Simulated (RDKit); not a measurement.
**C4H10O (2-methyl-1-propanol): levels of theory compared**

We compute a comparison of 3 runs (MMFF94, UFF, extended Hückel) of C4H10O (2-methyl-1-propanol). 

Program for the calculation: RDKit 2026.09.1.

## (1) The structure to begin with

C4H10O has 15 atoms, charge 0, and is taken as a singlet. As SMILES, `CC(C)CO`. The shape is that of a PBE0-D4/def2-TZVP optimisation. This is one conformer, not always the lowest.

Bond lengths: C1–C2 1.521 Å, C2–C3 1.521 Å, C2–C4 1.522 Å, C4–O5 1.411 Å, C1–H6 1.093 Å, C1–H7 1.093 Å, C1–H8 1.096 Å, C2–H9 1.097 Å, C3–H10 1.093 Å, C3–H11 1.095 Å, C3–H12 1.092 Å, C4–H13 1.093 Å, C4–H14 1.102 Å, O5–H15 0.960 Å. Some angles: C1–C2–C3 111.1°, C1–C2–C4 111.5°, C3–C2–C4 109.7°, C2–C4–O5 114.1°, C1–C2–H9 108.4°, C3–C2–H9 108.8°, C4–C2–H9 107.1°, C2–C1–H6 112.0°, C2–C1–H7 111.1°, C2–C1–H8 110.8°.

## (2) The energy at MMFF94 (run 1)

Contents of mol.sdf:

```

     RDKit          3D

 15 14  0  0  0  0  0  0  0  0999 V2000
   -0.8944   -0.0931    1.1012 C   0  0  0  0  0  0  0  0  0  0  0  0
    0.3447    0.1234    0.2459 C   0  0  0  0  0  0  0  0  0  0  0  0
    1.1288   -1.1690    0.0788 C   0  0  0  0  0  0  0  0  0  0  0  0
   -0.0123    0.6873   -1.1224 C   0  0  0  0  0  0  0  0  0  0  0  0
   -0.6476    1.9463   -1.0783 O   0  0  0  0  0  0  0  0  0  0  0  0
   -1.4321    0.8409    1.2859 H   0  0  0  0  0  0  0  0  0  0  0  0
   -0.6312   -0.5070    2.0775 H   0  0  0  0  0  0  0  0  0  0  0  0
   -1.5824   -0.7964    0.6192 H   0  0  0  0  0  0  0  0  0  0  0  0
    0.9839    0.8636    0.7426 H   0  0  0  0  0  0  0  0  0  0  0  0
    2.0315   -1.0155   -0.5183 H   0  0  0  0  0  0  0  0  0  0  0  0
    0.5234   -1.9316   -0.4217 H   0  0  0  0  0  0  0  0  0  0  0  0
    1.4330   -1.5736    1.0468 H   0  0  0  0  0  0  0  0  0  0  0  0
    0.8998    0.8364   -1.7063 H   0  0  0  0  0  0  0  0  0  0  0  0
   -0.6292   -0.0459   -1.6661 H   0  0  0  0  0  0  0  0  0  0  0  0
   -1.5159    1.8341   -0.6848 H   0  0  0  0  0  0  0  0  0  0  0  0
  2  1  1  0
  3  2  1  0
  4  2  1  0
  5  4  1  0
  6  1  1  0
  7  1  1  0
  8  1  1  0
  9  2  1  0
 10  3  1  0
 11  3  1  0
 12  3  1  0
 13  4  1  0
 14  4  1  0
 15  5  1  0
M  END
$$$$
```

Contents of ff.py:

```python
# MMFF94 energy with RDKit
import json
import numpy as np
from rdkit import Chem
from rdkit.Chem import AllChem

m = Chem.MolFromMolFile("mol.sdf", removeHs=False)
symbols = [a.GetSymbol() for a in m.GetAtoms()]
start = m.GetConformer().GetPositions().copy()

props = AllChem.MMFFGetMoleculeProperties(m, mmffVariant="MMFF94")
ff = AllChem.MMFFGetMoleculeForceField(m, props)
e = ff.CalcEnergy()
g = np.array(ff.CalcGrad()).reshape(-1, 3)
print(f"MMFF94 energy {e:.5f} kcal/mol, gradient norm {np.linalg.norm(g):.4f} kcal/mol/angstrom")
print("atom  type  charge   gradient")
for i, a in enumerate(symbols):
    print(f"{a:<2}{i + 1:<3} {props.GetMMFFAtomType(i):4d} {props.GetMMFFPartialCharge(i):8.4f}  " + " ".join(f"{c:9.4f}" for c in g[i]))
names = ["Bond", "Angle", "StretchBend", "Oop", "Torsion", "VdW", "Ele"]
terms = []
for name in names:
    for other in names:
        getattr(props, f"SetMMFF{other}Term")(other == name)
    terms.append(AllChem.MMFFGetMoleculeForceField(m, props).CalcEnergy())
    print(f"{name:<12} {terms[-1]:11.5f} kcal/mol")
json.dump(dict(symbols=symbols, start=start.tolist(), energy=e, gradient=g.tolist(), charges_other=[props.GetMMFFPartialCharge(i) for i in range(len(symbols))], atom_types=[str(props.GetMMFFAtomType(i)) for i in range(len(symbols))], energy_term_names=names, energy_terms=terms), open("results.json", "w"))
```

Command:

```sh
python ff.py
```

The log of the run:

```text
MMFF94 energy 4.16344 kcal/mol, gradient norm 27.6526 kcal/mol/angstrom
atom  type  charge   gradient
C 1      1   0.0000     2.6125    2.9529   -2.0066
C 2      1   0.0000    -3.5067  -10.7226   -1.4103
C 3      1   0.0000     1.0354    4.7981   -1.0765
C 4      1   0.2800    -3.0656    9.6651   11.2754
O 5      6  -0.6800    -7.5521   -3.4284    1.0856
H 6      5   0.0000     0.0110   -0.9578    0.7240
H 7      5   0.0000    -1.6012    0.8977   -1.4711
H 8      5   0.0000     0.8677   -0.6387   -0.2845
H 9      5   0.0000     0.7302    1.1608   -3.4517
H 10     5   0.0000    -1.2180   -1.0230    0.3859
H 11     5   0.0000    -0.0210    0.8172    0.4664
H 12     5   0.0000    -0.7169   -0.1701   -2.0263
H 13     5   0.0000    -1.5333    2.1090    1.4017
H 14     5   0.0000     1.8017   -7.9099    1.7693
H 15    21   0.4000    12.1564    2.4497   -5.3811
Bond             0.29976 kcal/mol
Angle            1.66255 kcal/mol
StretchBend     -0.02894 kcal/mol
Oop              0.00000 kcal/mol
Torsion         -2.41578 kcal/mol
VdW              4.64584 kcal/mol
Ele              0.00000 kcal/mol
```

Wall time 0.28 s (1 thread of Intel Xeon Platinum 8175M at 2.50GHz (Skylake/Cascade Lake), shared host).

## (3) The energy at UFF (run 2)

Contents of mol.xyz:

```xyz
15

C     -0.894400    -0.093100     1.101200
C      0.344700     0.123400     0.245900
C      1.128800    -1.169000     0.078800
C     -0.012300     0.687300    -1.122400
O     -0.647600     1.946300    -1.078300
H     -1.432100     0.840900     1.285900
H     -0.631200    -0.507000     2.077500
H     -1.582400    -0.796400     0.619200
H      0.983900     0.863600     0.742600
H      2.031500    -1.015500    -0.518300
H      0.523400    -1.931600    -0.421700
H      1.433000    -1.573600     1.046800
H      0.899800     0.836400    -1.706300
H     -0.629200    -0.045900    -1.666100
H     -1.515900     1.834100    -0.684800
```

Contents of run.py:

```python
# UFF energy with RDKit
import json
import numpy as np
from rdkit import Chem
from rdkit.Chem import AllChem
from rdkit.Chem import rdDetermineBonds

m = Chem.MolFromXYZFile("mol.xyz")
rdDetermineBonds.DetermineBonds(m, charge=0)
print("perceived SMILES:", Chem.MolToSmiles(Chem.RemoveHs(m)))
symbols = [a.GetSymbol() for a in m.GetAtoms()]
start = m.GetConformer().GetPositions().copy()

ff = AllChem.UFFGetMoleculeForceField(m)
e = ff.CalcEnergy()
g = np.array(ff.CalcGrad()).reshape(-1, 3)
print(f"UFF energy {e:.5f} kcal/mol, gradient norm {np.linalg.norm(g):.4f} kcal/mol/angstrom")
json.dump(dict(symbols=symbols, start=start.tolist(), energy=e, gradient=g.tolist()), open("results.json", "w"))
```

Command:

```sh
python run.py
```

The log of the run:

```text
perceived SMILES: CC(C)CO
UFF energy 8.28341 kcal/mol, gradient norm 67.6491 kcal/mol/angstrom
```

It took 0.28 s on 1 thread of Intel Xeon Platinum 8175M at 2.50GHz (Skylake/Cascade Lake), shared host.

## (4) Energy and one-electron properties at extended Hückel (run 3)

mol.xyz is that of step 3.

Contents of ff.py:

```python
import json
import numpy as np
from rdkit import Chem
from rdkit.Chem import AllChem
from rdkit.Chem import rdDetermineBonds
from rdkit.Chem import rdEHTTools

molecule = Chem.MolFromXYZFile("mol.xyz")
symbols = [a.GetSymbol() for a in molecule.GetAtoms()]
start = molecule.GetConformer().GetPositions().copy()

ok, res = rdEHTTools.RunMol(molecule, keepOverlapAndHamiltonianMatrices=True)
if not ok:
    raise RuntimeError("the extended Hueckel run failed")
eps = np.array(res.GetOrbitalEnergies())
nel = res.numElectrons
homo = (nel + 1) // 2 - 1
print(f"{res.numOrbitals} orbitals, {nel} valence electrons, sum of one-electron energies {res.totalEnergy:.4f} eV")
for i in range(max(0, homo - 8), min(len(eps), homo + 6)):
    print(f"{i + 1:4d} {eps[i]:10.4f} eV", "(HOMO)" if i == homo else "(LUMO)" if i == homo + 1 else "")
q = np.array(res.GetAtomicCharges())
print("Mulliken charges:", " ".join(f"{a}{i + 1}={c:+.3f}" for i, (a, c) in enumerate(zip(symbols, q))))
op = res.GetReducedOverlapPopulationMatrix()
pairs = [(k, i, op[i * (i + 1) // 2 + k]) for i in range(len(symbols)) for k in range(i) if abs(op[i * (i + 1) // 2 + k]) > 0.1]
print("reduced overlap populations above 0.1")
for k, i, p in pairs:
    print(f"  {symbols[k]}{k + 1}-{symbols[i]}{i + 1} {p:7.3f}")
json.dump(dict(symbols=symbols, start=start.tolist(), energy=res.totalEnergy * 23.060548, homo=eps[homo], lumo=eps[homo + 1] if homo + 1 < len(eps) else None, orbital_energies=eps.round(4).tolist(), charges_mulliken=q.tolist(), bond_orders=[[k + 1, i + 1, round(p, 4)] for k, i, p in pairs], nel=nel), open("results.json", "w"))
```

Command:

```sh
python ff.py
```

The log of the run:

```text
!!! Warning !!! Distance between atoms 15 and 5 (0.959883 A) is suspicious.
30 orbitals, 32 valence electrons, sum of one-electron energies -589.7087 eV
   8   -15.8900 eV
   9   -15.7485 eV
  10   -15.3409 eV
  11   -15.1978 eV
  12   -15.1246 eV
  13   -14.5164 eV
  14   -14.0564 eV
  15   -13.6613 eV
  16   -13.2203 eV (HOMO)
  17    -1.0349 eV (LUMO)
  18     1.8582 eV
  19     2.1544 eV
  20     3.2754 eV
  21     4.6810 eV
Mulliken charges: C1=-0.070 C2=+0.035 C3=-0.065 C4=+0.413 O5=-0.840 H6=+0.018 H7=+0.016 H8=+0.018 H9=+0.005 H10=+0.017 H11=+0.018 H12=+0.017 H13=-0.003 H14=-0.001 H15=+0.422
reduced overlap populations above 0.1
  C1-C2   0.759
  C2-C3   0.759
  C2-C4   0.777
  C4-O5   0.555
  C1-H6   0.789
  C1-H7   0.791
  C1-H8   0.790
  C2-H9   0.797
  C3-H10   0.791
  C3-H11   0.791
  C3-H12   0.791
  C4-H13   0.802
  C4-H14   0.792
  O5-H15   0.620
```

It took 0.38 s on 1 thread of Intel Xeon Platinum 8175M at 2.50GHz (Skylake/Cascade Lake), shared host.

Atomic charges (e):

| atom | Mulliken |
| --- | --- |
| C1 | -0.070 |
| C2 | +0.035 |
| C3 | -0.065 |
| C4 | +0.413 |
| O5 | -0.840 |
| H6 | +0.018 |
| H7 | +0.016 |
| H8 | +0.018 |
| H9 | +0.005 |
| H10 | +0.017 |
| H11 | +0.018 |
| H12 | +0.017 |
| H13 | -0.003 |
| H14 | -0.001 |
| H15 | +0.422 |

## (5) Overview of the runs

| run | level | task | energy (Eh) | largest force (eV/Å) | wall time |
| --- | --- | --- | --- | --- | --- |
| 1 | MMFF94 | energy | 0.006635 | 0.658 | 0.28 s |
| 2 | UFF | energy | 0.013200 | 1.564 | 0.28 s |
| 3 | extended Hückel | properties | -21.671393 | – | 0.38 s |

## (6) What came out

```
                      quantity         value
run 3: sum of orbital energies  -21.67139 Eh
            run 3: HOMO energy     -13.22 eV
            run 3: LUMO energy      -1.03 eV
          run 3: HOMO–LUMO gap      12.19 eV
```

What this shows: Force-field and semi-empirical energies have zeros of their own, so their totals don't compare. All runs together took 0.94 s, the longest 0.38 s.
